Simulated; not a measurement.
System: antifluorite Na2Se. Method: revPBE (PAW).

Settings: plane-wave cutoff 520 eV, 8×8×8 k mesh, Fermi–Dirac smearing 0.01 eV, scalar-relativistic PAW data made under PBE.

On both sides of the equilibrium volume: at 27.441 Å³/atom the pressure is 0.45 GPa and the direct gap at Γ 2.125 eV; at 28.561 Å³/atom they are -0.41 GPa and 2.023 eV. The fitted bulk modulus is 21.5 GPa.

Problem. Work out the volume deformation potential of this gap and its pressure coefficient, in two ways.

Solution. a_V = dE_g/d ln V = (2.023 − 2.125)/ln(28.561/27.441) = -2.55 eV. Since dP = −B d ln V, dE_g/dP = −a_V/B = 119 meV/GPa. Straight from the pressures: (2.125 − 2.023)/(0.45 − (-0.41)) = 119 meV/GPa. At this level and over this range the gap at Γ widens under pressure.

Spin–orbit coupling is not included.

Note: the volume lies 6 % above that of the published cell.
